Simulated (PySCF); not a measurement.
## Substituent chemical shifts

Parent skeleton `[cH:1]1[cH:2][cH:3][cH:4][cH:5][cH:6]1`; one hydrogen on atom 1 is replaced by X. Hydrogens on one atom are averaged.

Theoretical values (PySCF 2.14): shielding tensors at PBE0/pcSseg-1 (GIAO), GFN2-xTB geometry. No relativistic terms, no solvent, one averaged value for each set of equivalent atoms, a single conformation.

References, each an isolated molecule treated in the same way: ¹³C and ¹H vs TMS.

Parent (X = H): C1 133.9, C2/C6 133.9, C3/C5 133.9, C4 133.9, H(C2)/H(C6) 7.66, H(C3)/H(C5) 7.66, H(C4) 7.66 ppm. Effects are Δδ = δ(X) − δ(H), positive for deshielding.

Q: Order these by the shift of H(C4), most shielded first.
A. X = CHF2
B. X = COCF3
C. X = OCH3
D. X = CH3
E. X = OCHO

A: C (-0.48 ppm), D (-0.23 ppm), E (-0.05 ppm), A (+0.15 ppm), B (+0.37 ppm).

Q: Order these by the shift of H(C2)/H(C6), most shielded first.
A. X = OCH3
B. X = COCF3
C. X = CHF2
D. X = CH3
E. X = N=CH2

A: A (-0.64 ppm), E (-0.47 ppm), D (-0.17 ppm), C (+0.27 ppm), B (+1.06 ppm).

Cost: 10 timed runs behind this (PBE0/pcSseg-1 NMR shielding; inputs of 12 to 21 atoms) took 17 to 88 s of wall time each (median 29 s), on one thread of Arm Neoverse V2 or Intel Xeon at 2.5 GHz (where recorded). Some hosts were shared, so the times are rough.
